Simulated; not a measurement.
Input file:

```yaml
crystal:
  periodic: [false, false, false]
  atoms:
    - {symbol: B, position_ang: [0.000000, 0.000000, 0.102267]}
    - {symbol: S, position_ang: [0.000000, 0.000000, -1.495533]}
    - {symbol: H, position_ang: [0.000000, 0.000000, 1.393267]}
basis:
  gaussian: {orbitals: 6-31G}
magnetization: {spin_polarized: true, initial_magnetization: 0}
hamiltonian: {xc: {name: PBE0}, pseudopotentials: {relativity: scalar}}
correlation: {method: bccd, electrons: outside_noble_gas}
scf: {omitted_lower_state_checks: [cluster_reference]}
```

```sh
$ dft run in.yaml --threads 1 --pin off --events-out ev --progress --plain --max-ram 2393MiB
```

The program prints:

```
these checks for a lower state are left out or cut short: cluster_reference
298 factors; integrals over basis functions are off by at most 2.7e-4 eV
mean field evaluation 1: about -11547.5608 eV, gradient 8.5e0 eV
mean field evaluation 2: about -11547.6203 eV, gradient 8.5e0 eV
mean field evaluation 4: about -11548.1455 eV, gradient 1.5e0 eV
mean field evaluation 8: about -11548.1623 eV, gradient 3.1e-3 eV
mean field -11548.16233060 eV, -424.3871380239 hartree, gradient 1.2e-6 eV, S^2 0.000000; 0 other end points of the search recorded, 0 dependent functions left out
6 core orbitals not correlated: weight in the atoms' cores, before any rotation towards them, 1.000 or more for the frozen orbitals, at most 0.000 for the correlated occupied ones
reference -11529.61886002 eV, -423.7056780494 hartree; 5, 5 occupied and 13, 13 virtual orbitals, 298 factors
second order -3.35524325 eV of doubles, -0.14695678 eV of singles
cycle   1  -3.29139723 eV  change    1.9e-1 eV  update   1.3e-1
cycle   2  -3.53351441 eV  change   -2.4e-1 eV  update   5.4e-2
cycle   3  -3.59935331 eV  change   -6.6e-2 eV  update   1.7e-2
cycle   4  -3.60654159 eV  change   -7.2e-3 eV  update   4.4e-3
cycle   5  -3.60652877 eV  change    1.3e-5 eV  update   1.3e-3
cycle   6  -3.60595079 eV  change    5.8e-4 eV  update   3.5e-4
cycle   7  -3.60595115 eV  change   -3.6e-7 eV  update   7.0e-5
cycle   8  -3.60595564 eV  change   -4.5e-6 eV  update   2.3e-5
cycle   9  -3.60594426 eV  change    1.1e-5 eV  update   7.8e-6
Total energy: -11533.22480428 eV, -423.8381940566 hartree
Relativity: scalar
Checks for a lower state left out: cluster_reference
```

Ran on 1 thread of Arm Neoverse V2, shared host: 0.84 s wall, 0.14 GiB peak host memory.
